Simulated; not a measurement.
# C3H4OS: ranking of conformers

Wanted for C3H4OS: a ranking of conformers. SMILES: CSC=C=O.

All numbers are computed with the Python package of the program. Level of theory: Hartree-Fock/6-31G*.

## (1) The structure

The script builds its own geometries from the SMILES CSC=C=O.

No structure file is read: the coordinates are typed or built in the script.

## (2) The code

Input file run_conformers.py:

```python
# -*- coding: utf-8 -*-
"""Conformer energies of C3H4OS."""

import logging
import sys

import dft as az
from rdkit import Chem
from rdkit.Chem import AllChem

logging.basicConfig(stream=sys.stdout, format="%(levelname)s:%(name)s:%(message)s")
logger = logging.getLogger("run")
logger.setLevel(logging.INFO)

rd = Chem.AddHs(Chem.MolFromSmiles("CSC=C=O"))
ids = list(AllChem.EmbedMultipleConfs(rd, numConfs=20, randomSeed=711, pruneRmsThresh=0.4))
field = [energy for _, energy in AllChem.MMFFOptimizeMoleculeConfs(rd)]
distinct = {round(e, 2): i for i, e in zip(ids, field)}
chosen = sorted(distinct.items())[:3]
found = []
for force_field, index in chosen:
    molecule = az.Crystal.molecule()
    for atom, xyz in zip(rd.GetAtoms(), rd.GetConformer(index).GetPositions()):
        molecule = molecule.atom(atom.GetSymbol(), xyz.round(5).tolist())
    job = molecule.calculation().basis(gaussian="6-31G*").functional("hf")
    found.append(job.run().report["free_energy_ev"])
logger.info("conformer   MMFF (kcal/mol)   this level (kcal/mol)")
for (force_field, index), e in zip(chosen, found):
    logger.info(f"{index:9d} {force_field - chosen[0][0]:17.2f} {23.060548 * (e - min(found)):17.3f}")
```

## (3) What the engine is handed

The package turns the script's settings into the engine's input (first run):

```yaml
crystal:
  periodic: [false, false, false]
  atoms:
    - { symbol: C, position_ang: [-1.63308, -0.06081, -0.17115] }
    - { symbol: S, position_ang: [-0.0771, -0.17235, -1.08368] }
    - { symbol: C, position_ang: [1.05562, 0.05627, 0.199] }
    - { symbol: C, position_ang: [2.33041, 0.04438, -0.0491] }
    - { symbol: O, position_ang: [3.4899, 0.0382, -0.2456] }
    - { symbol: H, position_ang: [-1.68819, -0.84438, 0.58971] }
    - { symbol: H, position_ang: [-1.72631, 0.9171, 0.30941] }
    - { symbol: H, position_ang: [-2.46874, -0.18918, -0.86423] }
    - { symbol: H, position_ang: [0.71749, 0.21075, 1.21576] }
basis:
  gaussian:
    orbitals: "6-31G*"
hamiltonian:
  xc: hf
```

## (4) Launch

Started as:

```console
$ python run_conformers.py
```

The log of the run:

```text
INFO:run:conformer   MMFF (kcal/mol)   this level (kcal/mol)
INFO:run:        1              0.00             1.465
INFO:run:        3              0.53             0.000
```

It took 3 s on 1 thread of Intel Xeon Platinum 8488C (Sapphire Rapids), shared host; peak memory 0.27 GiB.

## (5) Inputs of later runs

The engine's inputs for the other runs:

Run 2, against run 1:

```diff
@@ -4,9 +4,9 @@
-    - { symbol: C, position_ang: [-1.63308, -0.06081, -0.17115] }
-    - { symbol: S, position_ang: [-0.0771, -0.17235, -1.08368] }
-    - { symbol: C, position_ang: [1.05562, 0.05627, 0.199] }
-    - { symbol: C, position_ang: [2.33041, 0.04438, -0.0491] }
-    - { symbol: O, position_ang: [3.4899, 0.0382, -0.2456] }
-    - { symbol: H, position_ang: [-1.68819, -0.84438, 0.58971] }
-    - { symbol: H, position_ang: [-1.72631, 0.9171, 0.30941] }
-    - { symbol: H, position_ang: [-2.46874, -0.18918, -0.86423] }
-    - { symbol: H, position_ang: [0.71749, 0.21075, 1.21576] }
+    - { symbol: C, position_ang: [-1.35682, -0.32107, -0.11638] }
+    - { symbol: S, position_ang: [-0.508, 1.21456, -0.56131] }
+    - { symbol: C, position_ang: [1.147, 0.88064, -0.18987] }
+    - { symbol: C, position_ang: [1.55976, -0.25151, 0.29326] }
+    - { symbol: O, position_ang: [1.92694, -1.27928, 0.73073] }
+    - { symbol: H, position_ang: [-1.23263, -0.54072, 0.94772] }
+    - { symbol: H, position_ang: [-0.98468, -1.15886, -0.71269] }
+    - { symbol: H, position_ang: [-2.42539, -0.20642, -0.31862] }
+    - { symbol: H, position_ang: [1.87381, 1.66264, -0.37248] }
```

Lines on the test bed's own set-up are left out of the output.

A comment line of the script is reworded here; the code is as run.

## (6) What each run gave

From the records of these 2 runs:

```csv
run,energy from run 2 (eV),SCF cycles,CPU time (s)
1,0.0635,12,1.1
2,0.0000,12,1.1
```

## (7) Summary of results

| quantity | value |
| --- | --- |
| runs compared | 2 |
| lowest | run 2 |
| next above it by | 0.064 eV |

The structures are force-field minima, not relaxed at this level. Of those tried, run 2 is lowest; run 1 lies 0.064 eV above it. The conformers keep their force-field geometries.
